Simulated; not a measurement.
System: antifluorite Mg2Ge. Method: r²SCAN (PAW).

Run with plane-wave cutoff 600 eV, 10×10×10 k mesh, finite displacements, scalar-relativistic PAW data made under PBE.

Computed at the level's own relaxed cell.

```
CELL_PARAMETERS angstrom
      0.00000     3.18350     3.18350
      3.18350     0.00000     3.18350
      3.18350     3.18350     0.00000
ATOMIC_POSITIONS crystal
  Mg 0.25000 0.25000 0.25000
  Mg 0.75000 0.75000 0.75000
  Ge 0.00000 0.00000 0.00000
```

Harmonic phonon frequencies (cm⁻¹; i marks an imaginary mode; at Γ without the LO shift):

```json
[
 {"q point": "Γ", "frequencies": "0 0 0 220 220 220 262 262 262"},
 {"q point": "X", "frequencies": "128 128 153 158 158 172 267 267 344"},
 {"q point": "L", "frequencies": "94 94 167 224 225 225 238 238 290"}
]
```

No imaginary mode appears at these points.

The program is a quantum-chemistry and plane-wave code.
